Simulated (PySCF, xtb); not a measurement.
Bonds broken one at a time in the series silaethenyl-X. Isolated molecules, 0 K electronic values unless said otherwise. One relaxed conformer stands for each flexible species; it need not be the lowest. Strings in code marks are SMILES.

Quantity: homolytic bond dissociation enthalpy at 298 K (no spin–orbit term), in eV. Enthalpy corrections at 298 K come from GFN2-xTB frequencies (xtb).

A: Si–Cl bond of `C=[SiH]Cl`, giving `C=[SiH]` and `[Cl]`
B: Si–C bond of `C=[SiH]CC` (C–Si–C–C torsion 1°), giving `C=[SiH]` and `[CH2]C`
C: C–C bond of `C=[SiH]C(C)C` (C–Si–C–C torsion 1°), giving `C=[SiH][CH]C` (C–Si–C–C torsion 0°) and `[CH3]`
D: B–Si bond of `B[SiH]=C` (H–B–Si–C torsion 180°), giving `C=[SiH]` and `[BH2]`
E: Si–N bond of `C=[SiH]N` (C–Si–N–H torsion 0°), giving `C=[SiH]` and `[NH2]`

Q: Put the candidates in order of homolytic bond dissociation enthalpy at 298 K (no spin–orbit term), lowest first, for PBE-D3(BJ)/def2-TZVP // PBE0-D3(BJ)/def2-TZVP (PySCF).

A: C (3.15 eV), B (3.53 eV), D (3.99 eV), E (4.47 eV), A (4.69 eV)
